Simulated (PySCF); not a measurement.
Job file and geometry (Å, from PBE0-D3(BJ)/def2-TZVP) of an NMR shielding run on butylamine, C$_{4}$H$_{11}$N, GIAO PBE0/pcSseg-2 NMR shielding, non-relativistic, gas phase in PySCF; density fitting, a coarse starting grid and PySCF grid level 2 are the driver's defaults:

```
$ OMP_NUM_THREADS=1 python probes_run.py task.json out

{"job": {"kind": "nmr", "xc": "PBE0", "basis": "pcSseg-2"}, "charge": 0, "multiplicity": 1}
C      2.180408     0.015715     0.455282
C      0.673196     0.042436     0.640817
C     -0.083970    -0.437023    -0.586404
C     -1.599869    -0.449133    -0.418350
N     -2.242297     0.836724    -0.202837
H      2.483827     0.649660    -0.382580
H      2.532793    -0.997578     0.243708
H      2.702835     0.370557     1.346521
H      0.359988     1.062195     0.891075
H      0.395836    -0.581746     1.498879
H      0.250306    -1.450490    -0.841437
H      0.176931     0.194742    -1.445827
H     -2.054834    -0.904505    -1.303470
H     -1.864331    -1.097785     0.424345
H     -1.908093     1.267618     0.649796
H     -2.021961     1.473531    -0.959627
```

Task: What does the program print?

Result: 
```
coarse grid: 12232 points
cycle   1  E = -213.5597547212  dE =  2.664e-01  |g| = 4.644e-01  |ddm| = 2.414e+00
cycle   2  E = -213.5412824968  dE =  1.847e-02  |g| = 5.550e-01  |ddm| = 9.634e-01
cycle   3  E = -213.6150824615  dE = -7.380e-02  |g| = 4.500e-02  |ddm| = 5.467e-01
cycle   4  E = -213.6153887229  dE = -3.063e-04  |g| = 2.115e-02  |ddm| = 5.425e-02
cycle   5  E = -213.6154792300  dE = -9.051e-05  |g| = 5.959e-03  |ddm| = 1.898e-02
cycle   6  E = -213.6154868752  dE = -7.645e-06  |g| = 1.023e-03  |ddm| = 6.326e-03
final grid: 114920 points
cycle   7  E = -213.6191475312  dE = -1.243e-04  |g| = 9.068e-03  |ddm| = 7.014e-02
cycle   8  E = -213.6191395591  dE =  7.972e-06  |g| = 1.068e-02  |ddm| = 1.538e-02
cycle   9  E = -213.6191678763  dE = -2.832e-05  |g| = 4.796e-04  |ddm| = 8.781e-03
cycle  10  E = -213.6191679083  dE = -3.197e-08  |g| = 2.810e-04  |ddm| = 5.394e-04
cycle  11  E = -213.6191679247  dE = -1.635e-08  |g| = 6.084e-05  |ddm| = 2.227e-04
cycle  12  E = -213.6191679254  dE = -7.162e-10  |g| = 1.671e-05  |ddm| = 6.143e-05
converged SCF energy = -213.6191679254

GIAO shielding tensors (ppm)
atom      isotropic    diamagn.    paramagn.     s11        s22        s33       span
  0 C      168.833     237.960     -69.126    157.689    161.643    187.168     29.479
  1 C      161.950     245.873     -83.924    146.032    169.180    170.636     24.604
  2 C      142.291     245.561    -103.270    130.720    132.910    163.243     32.523
  3 C      137.329     238.470    -101.142    115.740    140.496    155.749     40.009
  4 N      230.300     320.183     -89.883    198.100    230.544    262.256     64.157
  5 H       30.721      29.675       1.046     26.668     28.838     36.658      9.990
  6 H       30.607      29.234       1.373     26.587     28.648     36.586     10.000
  7 H       30.271      28.090       2.181     25.748     27.652     37.414     11.666
  8 H       29.841      34.042      -4.201     24.505     30.921     34.097      9.593
  9 H       30.554      32.753      -2.200     25.568     30.189     35.905     10.337
 10 H       30.093      32.637      -2.544     25.673     29.895     34.711      9.037
 11 H       30.471      33.751      -3.280     26.551     30.353     34.511      7.960
 12 H       28.593      28.654      -0.061     22.767     28.739     34.274     11.506
 13 H       29.070      29.959      -0.890     24.041     29.049     34.118     10.078
 14 H       30.573      33.909      -3.336     23.902     29.215     38.602     14.700
 15 H       31.719      32.682      -0.963     25.802     28.319     41.036     15.234
```

Task: Turn these shieldings into chemical shifts. Shifts are taken against calculated references (same method and geometry level): ¹³C (σ = 186.03 ppm), ¹H (σ = 31.52 ppm) against TMS; ¹⁵N (σ = 263.78 ppm) vs NH3.

Result: Averaging equivalent atoms: C 3: 48.7; C 2: 43.7; C 1: 24.1; C 0: 17.2; N 4: 33.5; H 12/13: 2.69; H 8/9: 1.33; H 10/11: 1.24; H 5/6/7: 0.99; H 14/15: 0.38 ppm. Experimental scales use liquid or dissolved standards, which lie at an offset from isolated NH3 (liquid NH3: subtract about 20 ppm).

Size and cost of the density-fitted run: 334 basis functions, 48 s wall time on 1 thread of an Arm Neoverse V2, shared host; peak memory 1.4 GiB.
